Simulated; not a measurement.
Basis-set extrapolation for `C=NC(C)(O)F` (PBE0-D4/def2-TZVP geometry, frozen core). Multiplicity 1, RHF reference.

|  | def2-TZVPP | def2-QZVPP |
| --- | --- | --- |
| HF | -345.977351 | -345.992824 |
| MP2 correlation | -1.185594 | -1.275628 |
| CCSD(T) correlation | -1.263746 | not run |

Energies in hartree. Use E(X) = E(∞) + A·exp(−7.88·√X) for Hartree–Fock and E(X) = E(∞) + B·X^(−2.97) for correlation, with X = 3 and 4, and add CCSD(T) minus MP2 of the smaller set to the MP2 limit.

What is the CCSD(T) energy at the basis-set limit?

HF limit: -345.992824 + (-0.015473) × 0.13774 = -345.99496. MP2 limit: -1.275628 + (-0.090034) × 0.74074 = -1.34232. Higher-order term: -1.263746 − (-1.185594) = -0.07815. Total: -347.41543 hartree, 457.7 kJ/mol below CCSD(T)/def2-TZVPP.

Wall times of runs on this molecule (12 atoms): PBE0-D4/def2-TZVPP single point, 2.5 s; CCSD(T)/def2-TZVPP single point, 2.7 min. They ran on 4 threads (processor not recorded). The program was a development build.
